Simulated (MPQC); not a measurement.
# One shape, several levels: CH5B− (SMILES [BH2-]C)

We compute a comparison of 5 runs (UHF/STO-3G, UHF/def2-SVP, UHF/6-311G**, USVWN5/STO-3G, UPBE0/def2-SVP) of CH5B−. 

The calculation is run with MPQC 2.3.1.

## (1) The system as given

CH5B− has 7 atoms, charge -1, and is taken as a doublet. SMILES: `[BH2-]C`. The shape comes from GFN2-xTB, which is rough for such elements, and wasn't checked as a minimum.

Bond lengths: B1–C2 1.642 Å, B1–H3 1.245 Å, B1–H4 1.245 Å, C2–H5 1.102 Å, C2–H6 1.114 Å, C2–H7 1.102 Å. Angles: B1–C2–H5 112.7°, B1–C2–H6 114.9°, B1–C2–H7 112.6°, C2–B1–H3 113.3°, C2–B1–H4 113.3°, H5–C2–H6 104.9°, H5–C2–H7 105.8°, H6–C2–H7 104.9°, H3–B1–H4 112.0°.

## (2) Energy and forces at UHF/STO-3G (run 1)

File mol.in:

```
molecule<Molecule>: (
    symmetry = c1
    unit = angstrom
    { atoms geometry } = {
        B  [ -0.367620      -0.876680       0.296410 ]
        C  [ 0.129860       0.657930      -0.010930 ]
        H  [ 0.566410      -1.652080       0.572900 ]
        H  [ -1.111250      -1.340120      -0.587590 ]
        H  [ 0.713810       1.090030       0.817870 ]
        H  [ 0.779370       0.770230      -0.909000 ]
        H  [ -0.710590       1.350700      -0.179660 ]
    }
)
basis<GaussianBasisSet>: (
    name = "STO-3G"
    molecule = $:molecule
    basisdir = "."
    puream = yes
)
mpqc: (
    checkpoint = no
    savestate = no
    restart = no
    do_energy = yes
    do_gradient = yes
    optimize = no
    mole<UHF>: (
        molecule = $:molecule
        basis = $:basis
        total_charge = -1
        multiplicity = 2
        memory = 1000000000
        print_evals = yes
        print_npa = yes
        maxiter = 120
        value_accuracy = 1e-08
        guess_wavefunction<UHF>: (
            molecule = $:molecule
            total_charge = -1
            multiplicity = 2
            memory = 1000000000
            value_accuracy = 1e-3
            basis<GaussianBasisSet>: (
                name = "STO-3G"
                molecule = $:molecule
            )
        )
    )
)
```

The basis set STO-3G is read from a file made from the Basis Set Exchange's data (not shown).

Command:

```bash
$ mpqc mol.in > mol.out
```

Log:

```text
MPQC: Massively Parallel Quantum Chemistry
                                   Version 2.3.1

  Using IntegralV3 by default for molecular integrals evaluation

      USCF::init: total charge = -1

      alpha = [ 9 ]
      beta  = [ 8 ]

  USCF::init: total charge = -1

  alpha = [ 9 ]
  beta  = [ 8 ]

  Molecular formula CH5B

  MPQC options:
    matrixkit     = <ReplSCMatrixKit>
    restart       = no
    checkpoint    = no
    savestate     = no
    do_energy     = yes
    do_gradient   = yes
    optimize      = no
    write_pdb     = no
    print_mole    = yes
    print_timings = yes

  SCF::compute: energy accuracy = 1.0000000e-08

  nuclear repulsion energy =   30.8098911040

  Using guess wavefunction as starting vector

      SCF::compute: energy accuracy = 1.0000000e-03

      nuclear repulsion energy =   30.8098911040

      Starting from core Hamiltonian guess

[... 5 lines left out ...]
      iter     1 energy =  -63.8652221268 delta = 3.84043e-01
[... 3 lines left out ...]
      iter     5 energy =  -64.4636343364 delta = 3.62217e-03
[... 13 lines left out ...]
  iter     3 energy =  -64.2889817153 delta = 1.24885e-01
[... 3 lines left out ...]
  iter     7 energy =  -64.4636367250 delta = 3.00598e-03
[... 3 lines left out ...]
  iter    11 energy =  -64.4637321042 delta = 3.41510e-05
[... 3 lines left out ...]
  iter    15 energy =  -64.4637320897 delta = 7.23110e-07
[... 3 lines left out ...]
  iter    19 energy =  -64.4637323066 delta = 1.85951e-06
[... 3 lines left out ...]
  iter    23 energy =  -64.4637321982 delta = 5.31497e-08
[... 19 lines left out ...]
  Gradient of the MolecularEnergy:
[... 46 lines left out ...]
  Electronic basis:
    GaussianBasisSet:
      nbasis = 15
      nshell = 11
      nprim  = 33
      name = "STO-3G"
  Natural Population Analysis:
     n   atom    charge     ne(S)     ne(P)
      1    B   -0.071074  2.912252  2.158822
      2    C   -0.221464  3.121570  3.099893
      3    H   -0.285941  1.285941
      4    H   -0.285865  1.285865
      5    H   -0.044198  1.044198
      6    H   -0.047351  1.047351
      7    H   -0.044106  1.044106

  SCF Parameters:
    maxiter = 120
    density_reset_frequency = 10
    level_shift = 0.250000

  UnrestrictedSCF Parameters:
    charge = -1.0000000000
    nalpha = 9
    nbeta = 8
    alpha = [ 9 ]
    beta  = [ 8 ]

                               CPU Wall
mpqc:                         0.11 0.11
  NAO:                        0.00 0.00
  calc:                       0.10 0.10
    compute gradient:         0.04 0.04
      nuc rep:                0.00 0.00
      one electron gradient:  0.00 0.00
      overlap gradient:       0.00 0.00
      two electron gradient:  0.03 0.04
    vector:                   0.06 0.06
      density:                0.00 0.00
      evals:                  0.00 0.00
[... 7 lines of this table left out ...]
  input:                      0.01 0.01
```

It took 0.16 s on 1 thread of Arm Neoverse V1, shared host.

## (3) Energy and gradient at UHF/def2-SVP (run 2)

File run.in:

```
molecule<Molecule>: (
    symmetry = c1
    unit = angstrom
    { atoms geometry } = {
        B  [ -0.367620 -0.876680 0.296410 ]
        C  [ 0.129860 0.657930 -0.010930 ]
        H  [ 0.566410 -1.652080 0.572900 ]
        H  [ -1.111250 -1.340120 -0.587590 ]
        H  [ 0.713810 1.090030 0.817870 ]
        H  [ 0.779370 0.770230 -0.909000 ]
        H  [ -0.710590 1.350700 -0.179660 ]
    }
)
basis<GaussianBasisSet>: (
    name = "def2-SVP"
    molecule = $:molecule
    basisdir = "."
    puream = yes
)
mpqc: (
    checkpoint = no
    savestate = no
    restart = no
    do_energy = yes
    do_gradient = yes
    optimize = no
    mole<UHF>: (
        molecule = $:molecule
        basis = $:basis
        total_charge = -1
        multiplicity = 2
        memory = 1000000000
        print_evals = yes
        print_npa = yes
        maxiter = 120
        value_accuracy = 1e-08
        guess_wavefunction<UHF>: (
            molecule = $:molecule
            total_charge = -1
            multiplicity = 2
            memory = 1000000000
            value_accuracy = 1e-3
            basis<GaussianBasisSet>: (
                name = "STO-2G"
                molecule = $:molecule
            )
        )
    )
)
```

The basis set def2-SVP is read from a file made from the Basis Set Exchange's data (not shown).

Command:

```bash
$ mpqc run.in > run.out
```

Log, cut to the lines that bear on the results:

```text
MPQC: Massively Parallel Quantum Chemistry
[...]
      USCF::init: total charge = -1
[...]
      iter     1 energy =  -61.9696324749 delta = 3.81874e-01
[...]
  iter    27 energy =  -65.3402594494 delta = 2.39820e-08
[...]
  Gradient of the MolecularEnergy:
[... 46 lines left out ...]
  Electronic basis:
    GaussianBasisSet:
      nbasis = 53
      nshell = 27
      nprim  = 49
      name = "def2-SVP"
  Natural Population Analysis:
     n   atom    charge     ne(S)     ne(P)     ne(D)
      1    B   -0.171142  2.827531  2.338201  0.005410
      2    C   -0.907791  3.174238  3.728669  0.004884
      3    H   -0.186451  1.185067  0.001384
[...]
    nalpha = 9
    nbeta = 8
[...]
```

Run time: 7.8 s. Hardware: 1 thread of Arm Neoverse V1, shared host; peak memory 0.29 GiB.

Runs 3 to 4 aren't shown in full; the table further down has their settings and results.

## (4) Energy and gradient at UPBE0/def2-SVP (run 5)

File job.in:

```
molecule<Molecule>: (
   symmetry = c1
   unit = bohr
   { atoms geometry } = {
      B  [ -0.69470112 -1.65668510 0.56013372 ]
      C  [ 0.24539983 1.24330751 -0.02065471 ]
      H  [ 1.07035977 -3.12197874 1.08262410 ]
      H  [ -2.09995816 -2.53245977 -1.11038417 ]
      H  [ 1.34890541 2.05985817 1.54555031 ]
      H  [ 1.47279585 1.45552375 -1.71776105 ]
      H  [ -1.34282049 2.55245308 -0.33950820 ]
   }
)
basis<GaussianBasisSet>: (
   name = "def2-SVP"
   molecule = $:molecule
   basisdir = "."
   puream = yes
)
mpqc: (
   checkpoint = no
   savestate = no
   restart = no
   do_energy = yes
   do_gradient = yes
   optimize = no
   mole<UKS>: (
      molecule = $:molecule
      basis = $:basis
      total_charge = -1
      multiplicity = 2
      memory = 1000000000
      print_evals = yes
      print_npa = yes
      maxiter = 120
      value_accuracy = 1e-08
      functional<SumDenFunctional>: (
         a0 = 0.25
         coefs = [ 0.75 1 ]
         funcs: [ <PBEXFunctional>: () <PBECFunctional>: () ]
      )
      integrator<RadialAngularIntegrator>: ( grid = xfine )
      guess_wavefunction<UHF>: (
         molecule = $:molecule
         total_charge = -1
         multiplicity = 2
         memory = 1000000000
         value_accuracy = 1e-3
         basis<GaussianBasisSet>: (
            name = "STO-3G"
            molecule = $:molecule
         )
      )
   )
)
```

The basis set def2-SVP is read from a file made from the Basis Set Exchange's data (not shown).

Command:

```bash
$ mpqc -o job.out job.in
```

Log, cut to the lines that bear on the results:

```text
MPQC: Massively Parallel Quantum Chemistry
[...]
      USCF::init: total charge = -1
[...]
      iter     3 energy =  -64.4596618353 delta = 2.86332e-02
[...]
  Integrated electron density error = 0.000011006763
[... 6 lines left out ...]
[...]
  Integrated electron density error = 0.000001344011
[... 6 lines left out ...]
[...]
  iter    23 energy =  -65.7649852497 delta = 1.08361e-07
[...]
  Integrated electron density error = -0.000000014547
[... 1 line left out ...]
  Integrated electron density error = -0.000000014546
[... 1 line left out ...]
  Integrated electron density error = -0.000000014546
[... 9 lines left out ...]
  Integrated electron density error = -0.000000014373
[... 10 lines left out ...]
  Gradient of the MolecularEnergy:
[... 59 lines left out ...]
        5    H    0.180933  0.817792  0.001275
        6    H    0.168796  0.829917  0.001287
        7    H    0.180969  0.817757  0.001274
    SCF Parameters:
      maxiter = 120
      density_reset_frequency = 10
      level_shift = 0.250000
    UnrestrictedSCF Parameters:
      charge = -1.0000000000
      nalpha = 9
      nbeta = 8
[...]
```

It took 81 s on 1 thread of Arm Neoverse V1, shared host; peak memory 0.3 GiB.

## (5) All runs side by side

| run | level | starting guess | integration grid | energy (Eh) | ⟨S²⟩ | largest force (eV/Å) | wall time |
| --- | --- | --- | --- | --- | --- | --- | --- |
| 1 | UHF/STO-3G | STO-3G | – | -64.463732 | 0.758 | 1.921 | 0.16 s |
| 2 | UHF/def2-SVP | STO-2G | – | -65.340259 | 0.756 | 0.540 | 7.8 s |
| 3 | UHF/6-311G** | huckel STO-3G | – | -65.403047 | 0.757 | 0.615 | 24 s |
| 4 | USVWN5/STO-3G | STO-2G | xfine | -64.251817 | 0.752 | 1.431 | 8.7 s |
| 5 | UPBE0/def2-SVP | STO-3G | xfine | -65.764985 | 0.753 | 0.738 | 81 s |

## (6) What came out

```
                       quantity         value
            run 5: total energy  -65.76499 Eh
                    run 5: ⟨S²⟩         0.753
run 5: largest force on an atom    0.738 eV/Å
```

In words: Totals of different functionals can't be ranked against each other. All runs together took 2 min, the longest 81 s.
